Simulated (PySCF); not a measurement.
**Question.** What does the PBE0-D3(BJ)/def2-SVP structure of `C/C=C\C(F)F` look like in three dimensions?

**Answer.** 
```xyz
12
C4H6F2 angstrom
C      1.600   -0.244    0.022
C      0.593    0.780   -0.382
C     -0.735    0.697   -0.259
C     -1.475   -0.459    0.341
F     -1.128   -1.635   -0.247
F     -2.804   -0.288    0.162
H      1.150   -1.131    0.484
H      2.172   -0.583   -0.858
H      2.334    0.191    0.721
H      0.995    1.695   -0.831
H     -1.373    1.523   -0.587
H     -1.294   -0.574    1.426
```

Any rigid rotation of these coordinates is as good. Atoms count from 1 in this order. The C–C distances run from 1.336 Å (C2=C3, drawn double) to 1.498 Å (C3–C4, drawn single), a spread of 0.162 Å. Of the pairs four or more bonds apart, F5···H7 is among the closest relative to their van der Waals radii: 2.44 Å, 92 % of the sum of Bondi's values.

Bonds between heavy atoms (Å): C1–C2 1.492, C2=C3 1.336, C3–C4 1.498, C4–F5 1.359, C4–F6 1.352.

Method used: PBE0-D3(BJ)/def2-SVP geometry optimisation, gas phase in PySCF.

Point group: C1 (no symmetry element, even within 0.4 Å). No PBE0-D3(BJ)/def2-SVP frequencies stand behind this structure, so it isn't proved a minimum. The numbers are those of one conformer (C2–C3–C4–F5 -54°).

The PBE0-D3(BJ)/def2-SVP geometry optimisation behind this (12 atoms in its input) took 80 s of wall time on one thread of Arm Neoverse N1, with a peak memory of 0.47 GiB. The host was shared with other jobs, which can slow a run.
